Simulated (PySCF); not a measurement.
Adiabatic ionisation energy: calculation against experiment

Calculations with PySCF, energy level // structure level as listed; zero-point energies from unscaled harmonic frequencies at the structure level, or from GFN2-xTB where marked †. The prefix ma- adds diffuse s and p functions on all atoms but H.

```tsv
molecule	level	computed / eV	measured / eV	difference
hydroxymethyl, [CH2]O (CH3O•, doublet)	PBE0-D3(BJ)/ma-def2-TZVP // GFN2-xTB†	7.64	7.56	0.08
methylamine, CN (CH5N)	CAM-B3LYP-D3(BJ)/ma-def2-TZVP // PBE0-D3(BJ)/def2-SVP	8.90	8.90	0.00
1-heptene, C=CCCCCC (C7H14)	ωB97X-D3(BJ)/ma-def2-TZVP // PBE0-D3(BJ)/def2-SVP†	9.16	9.34	-0.18
methyl acetate, COC(C)=O (C3H6O2)	PBE0-D3(BJ)/ma-def2-TZVP // GFN2-xTB†	10.24	10.25	-0.01
chlorine molecule, ClCl (Cl2)	M06-2X/ma-def2-TZVP // PBE0-D3(BJ)/ma-def2-SVP	11.54	11.48	0.06
ethane, CC (C2H6)	PBE0-D3(BJ)/ma-def2-TZVP // PBE0-D3(BJ)/def2-SVP	11.11	11.52	-0.41
Cl (HCl)	M06-2X/ma-def2-TZVP // PBE0-D3(BJ)/ma-def2-SVP	12.74	12.74	0.00
tetrafluorogermane, [F][Ge]([F])([F])[F] (F4Ge)	ωB97X-D3(BJ)/ma-def2-TZVP // GFN2-xTB†	15.75	15.59	0.16
```

Measured values: NIST Chemistry WebBook, evaluated or the median of agreeing entries.

Notes. methyl acetate: the relaxed radical cation lies 0.03 eV above the vertical state, which can't hold for one state at its own minimum: the structure, made at another level, misses this level's minimum; tetrafluorogermane: the parent lies 0.03 eV lower at the structure of the radical cation than at its own, so the structures fit this level poorly.

**Question.** What do calculation (CAM-B3LYP-D3(BJ)/ma-def2-TZVP // PBE0-D3(BJ)/def2-SVP) and experiment give for hydrazine, `NN` (H4N2)?

**Answer.** Computed 7.83 eV, measured 8.10 eV.

Time and hardware: 9 timed runs behind this (inputs of 2 to 21 atoms) needed 8 s to 7.2 min of wall time each (median 75 s), on one thread of various Arm Neoverse and Intel Xeon processors. The hosts were shared with other jobs.
